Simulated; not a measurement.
**[C3H7]+ (SMILES C[CH+]C) at r2SCAN0/cc-pVDZ**

Aim: the energy change on altering one bond length of [C3H7]+ at r2SCAN0/cc-pVDZ, from 2 runs. 

Program for the calculation: unnamed code.

## 1. The system as given

[C3H7]+ has 10 atoms, charge +1, and is taken as a singlet. As SMILES, `C[CH+]C`. Geometry: relaxed at PBE0-D4/def2-TZVP.

Bond lengths: C1–C2 1.428 Å, C2–C3 1.428 Å, C1–H4 1.119 Å, C1–H5 1.095 Å, C1–H6 1.088 Å, C2–H7 1.093 Å, C3–H8 1.095 Å, C3–H9 1.088 Å, C3–H10 1.119 Å. Some angles: C1–C2–C3 125.9°, C1–C2–H7 117.1°, C3–C2–H7 117.1°, C2–C1–H4 100.7°, C2–C1–H5 113.3°, C2–C1–H6 115.7°, C2–C3–H8 113.2°, C2–C3–H9 115.7°, C2–C3–H10 100.8°, H4–C1–H5 102.4°.

## 2. A single-point energy at r2SCAN0/cc-pVDZ

The input, input.yaml:

```yaml
crystal:
  periodic: [false, false, false]
  atoms:
    - {symbol: C, position_ang: [-0.816200, 0.873400, -0.464500]}
    - {symbol: C, position_ang: [0.173500, -0.154700, -0.422500]}
    - {symbol: C, position_ang: [0.696200, -0.765000, 0.757600]}
    - {symbol: H, position_ang: [-1.706300, 0.291700, -0.812700]}
    - {symbol: H, position_ang: [-0.666300, 1.585500, -1.282300]}
    - {symbol: H, position_ang: [-1.064400, 1.329300, 0.491900]}
    - {symbol: H, position_ang: [0.566100, -0.506600, -1.379700]}
    - {symbol: H, position_ang: [0.930700, -1.826500, 0.627300]}
    - {symbol: H, position_ang: [0.174400, -0.528000, 1.682600]}
    - {symbol: H, position_ang: [1.712300, -0.299100, 0.802300]}
basis:
  gaussian: {orbitals: cc-pVDZ}
total_charge: 1
magnetization: {spin_polarized: false, initial_magnetization: 0}
hamiltonian: {xc: {name: r2SCAN0}}
accuracy: high
output: {orbitals: {seedname: orbitals}}
```

Run with:

```sh
$ dft run input.yaml --threads 1 --pin off --max-ram 2610MiB --events-out events.jsonl --progress --plain --runs-dir runs
```

The program printed:

```text
Warning: RAYON_NUM_THREADS=1 ignored (pool sized by the plan → 1); use --threads N
Functional definition: r2SCAN0
  name "r2SCAN0"
  parameter a = 0.25
  parameter k0 = 0.174
  parameter k1 = 0.065
  parameter a1 = 4.9479
  exchange = (1 - a)*r2scan_x(k0 = k0, k1 = k1, a1 = a1) + a*exact_x
  correlation = r2scan_c
1896 factors; integrals over basis functions are off by at most 3.4e-9 eV
mean field evaluation 1: about -3206.2472 eV, gradient 5.7e1 eV
mean field evaluation 2: about -3207.9912 eV, gradient 5.0e1 eV
mean field evaluation 4: about -3214.2658 eV, gradient 1.6e0 eV
mean field evaluation 8: about -3214.2702 eV, gradient 3.7e-2 eV
mean field evaluation 16: about -3214.2702 eV, gradient 8.8e-7 eV
mean field -3214.27021098 eV, -118.1222515429 hartree, gradient 8.3e-8 eV, S^2 0.000000; 0 other end points of the search recorded, 0 dependent functions left out
reference -3214.27021152 eV, -118.1222515628 hartree; 12, 12 occupied and 65, 65 virtual orbitals, 1896 factors
Total energy: -3214.27021152 eV, -118.1222515628 hartree
```

It took 8.4 s on 1 thread of Arm Neoverse V1, shared host; peak memory 0.26 GiB.

## 3. The distorted shape at the same level

The input, in.yaml:

```yaml
crystal:
  periodic: [false, false, false]
  atoms:
    - {symbol: C, position_ang: [-0.886542, 1.191814, -0.425414]}
    - {symbol: C, position_ang: [0.103158, 0.163714, -0.383414]}
    - {symbol: C, position_ang: [0.625858, -0.446586, 0.796686]}
    - {symbol: H, position_ang: [-1.776642, 0.610114, -0.773614]}
    - {symbol: H, position_ang: [-0.736642, 1.903914, -1.243214]}
    - {symbol: H, position_ang: [-1.134742, 1.647714, 0.530986]}
    - {symbol: H, position_ang: [0.495758, -0.188186, -1.340614]}
    - {symbol: H, position_ang: [0.930700, -1.826500, 0.627300]}
    - {symbol: H, position_ang: [0.104058, -0.209586, 1.721686]}
    - {symbol: H, position_ang: [1.641958, 0.019314, 0.841386]}
basis:
  gaussian: {orbitals: cc-pVDZ}
total_charge: 1
hamiltonian: {xc: {name: r2SCAN0}}
magnetization: {spin_polarized: false}
accuracy: high
output: {orbitals: {seedname: orbitals}}
```

Run with:

```sh
$ dft run in.yaml --threads 1 --pin off --max-ram 2610MiB --events-out events.jsonl --progress --plain --runs-dir runs
```

The program printed, cut to the lines that bear on the results:

```text
Warning: RAYON_NUM_THREADS=1 ignored (pool sized by the plan → 1); use --threads N
[... 8 set-up lines as earlier in the session ...]
1900 factors; integrals over basis functions are off by at most 3.4e-9 eV
mean field evaluation 1: about -3204.3467 eV, gradient 5.8e1 eV
mean field evaluation 2: about -3204.3783 eV, gradient 5.7e1 eV
mean field evaluation 4: about -3213.2243 eV, gradient 2.3e0 eV
mean field evaluation 8: about -3213.2352 eV, gradient 6.5e-2 eV
mean field evaluation 16: about -3213.2352 eV, gradient 7.5e-6 eV
mean field -3213.23522312 eV, -118.0842164406 hartree, gradient 6.6e-8 eV, S^2 0.000000; 0 other end points of the search recorded, 0 dependent functions left out
reference -3213.23522368 eV, -118.0842164610 hartree; 12, 12 occupied and 65, 65 virtual orbitals, 1900 factors
Total energy: -3213.23522368 eV, -118.0842164610 hartree
```

Run time: 7.8 s. Hardware: 1 thread of Arm Neoverse V1, shared host; peak memory 0.26 GiB.

## 4. What came out

At r2SCAN0/cc-pVDZ:

| quantity | value |
| --- | --- |
| first shape: total energy | -118.12225 Eh |
| first shape: HOMO energy | -16.92 eV |
| first shape: LUMO energy | -8.99 eV |
| first shape: HOMO–LUMO gap | 7.93 eV |
| distorted shape: total energy | -118.08422 Eh |
| distorted shape: HOMO energy | -16.07 eV |
| distorted shape: LUMO energy | -8.97 eV |
| distorted shape: HOMO–LUMO gap | 7.10 eV |
| energy change with the C3–H8 bond stretched from 1.095 to 1.423 Å | 1.035 eV |

In words: With the C3–H8 bond stretched from 1.095 to 1.423 Å the energy rises by 1.03 eV (100 kJ/mol). The first shape isn't relaxed at this level, so the change isn't measured from a minimum.
